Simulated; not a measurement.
Job for the program: R-SVWN5/def2-TZVPPD on BF3 (SMILES FB(F)F) with ghost functions. Files ending in .json are basis or fitting sets from the Basis Set Exchange.

Input:
```yaml
crystal:
  periodic: [false, false, false]
  atoms:
    - {symbol: F, position_ang: [1.05791979, -0.78438271, 0.30186759]}
    - {symbol: B, position_ang: [0.02946766, 0.02507244, 0.57220025]}
    - {symbol: F, position_ang: [0.21096397, 1.34710422, 0.36965325]}
    - {symbol: F, position_ang: [-1.21322866, -0.46047264, 0.36873772]}
basis:
  gaussian:
    orbitals: def2-TZVPPD.json
    ghost_atoms:
      - {symbol: O, position_ang: [0.03740919, 0.01557551, 2.43719625]}
      - {symbol: H, position_ang: [-0.82618854, -0.28526581, 2.75055209]}
      - {symbol: H, position_ang: [0.16460111, 0.91975770, 2.75460975]}
hamiltonian:
  xc: {name: SVWN5}
scf: {lower_state_search: off}
```

Problem. What total energy does the run end on?

Solution. -322.5353 hartree.
